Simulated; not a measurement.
**SiNH₅ (singlet): wave-function methods side by side at distance N1–H4 along a hydrogen transfer = 1.499 Å, cc-pVDZ**

An exercise on one series of results from a longer session: the logs are not shown, and one member is left open.

The runs use an electronic-structure code, Gaussian basis; cc-pVDZ, core rule «outside noble gas», up to 6 orbitals frozen.

Plan: UHF; CCSD(T) on RHF; CCSD(T) on UHF; BCCD(T) on RHF; CISD; CCSDT(Q) on RHF; CASSCF and NEVPT2, 2 electrons in 2 orbitals; CASSCF and NEVPT2, 8 electrons in 8 orbitals.

10 further runs of the same task are left out: 2 for a mislabelled method, 8 that didn't finish.

## The system

The geometry derives from fragments relaxed apart (PBE0/def2-TZVP) and kept rigid, so it is no stationary point. A hydrogen atom is moved between rigid fragments.

7 atoms, charge 0, spin multiplicity 1.

Atoms are counted from 1 here; the program's logs count them from 0.

Bond lengths: N1–H2 1.012 Å, N1–H3 1.012 Å, H4–Si5 1.635 Å, Si5–H6 1.526 Å, Si5–H7 1.526 Å. Angles: H2–N1–H3 107.1°, H4–Si5–H6 113.7°, H4–Si5–H7 113.7°, H6–Si5–H7 91.2°.

Set-up of the first run:

in.yaml reads:

```yaml
crystal:
  periodic: [false, false, false]
  atoms:
    - {symbol: N, position_ang: [-2.047094, 0.025300, -0.018825]}
    - {symbol: H, position_ang: [-2.344374, 0.993134, -0.018825]}
    - {symbol: H, position_ang: [-2.344373, -0.376999, 0.861435]}
    - {symbol: H, position_ang: [-0.548094, 0.025300, -0.018825]}
    - {symbol: Si, position_ang: [1.086906, 0.025300, -0.018825]}
    - {symbol: H, position_ang: [1.699086, -0.848984, 1.071187]}
    - {symbol: H, position_ang: [1.699086, -0.848984, -1.108837]}
basis:
  gaussian: {orbitals: cc-pVDZ}
magnetization: {spin_polarized: true, initial_magnetization: 0}
hamiltonian: {xc: hf}
output: {orbitals: {seedname: orbitals}}
```

Run with:

```bash
$ dft run in.yaml --threads 1 --pin off --events-out ev --progress --plain --max-ram 2393MiB
```

Among the steps run: UHF; CCSD(T) on RHF; CCSD(T) on UHF; BCCD(T) on RHF; CISD; CCSDT(Q) on RHF; CASSCF and NEVPT2, 2 electrons in 2 orbitals; CASSCF and NEVPT2, 8 electrons in 8 orbitals.

One table of the session follows, with a row left open; its other results are not shown here.

```
     method  from RCCSDT(Q) (meV)
        RHF              +10135.1
        UHF               +8716.1
       RMP2               +1716.7
       UMP2               +1751.8
       CISD               +1673.3
      RCCSD                +534.5
      UCCSD                +439.4
   RCCSD(T)                +114.2
   UCCSD(T)                +217.9
    BCCD(T)                     ?
     RCCSDT                 +50.9
  RCCSDT(Q)                     0
CASSCF pair               +8650.5
NEVPT2 pair               +1374.0
```

Estimate the missing values for BCCD(T).

The run gave: from RCCSDT(Q) (meV): +114.4. In the column «from RCCSDT(Q) (meV)» it lies between RCCSD(T) (+114.2) and UCCSD(T) (+217.9).

Run times: 8 timed runs behind this (inputs of 7 atoms) needed 2.5 s to 2.5 min of wall time each (median 9 s), on one thread of Intel Xeon Platinum 8488C. For example: BCCD(T)/cc-pVDZ, 4.9 s; CCSD(T)/cc-pVDZ (2 runs), 9.6 to 35 s each; CCSDT(Q)/cc-pVDZ, 2.5 min. The times give a sense of scale, and aren't a controlled comparison. The hosts were shared with other jobs. The program was a development build.
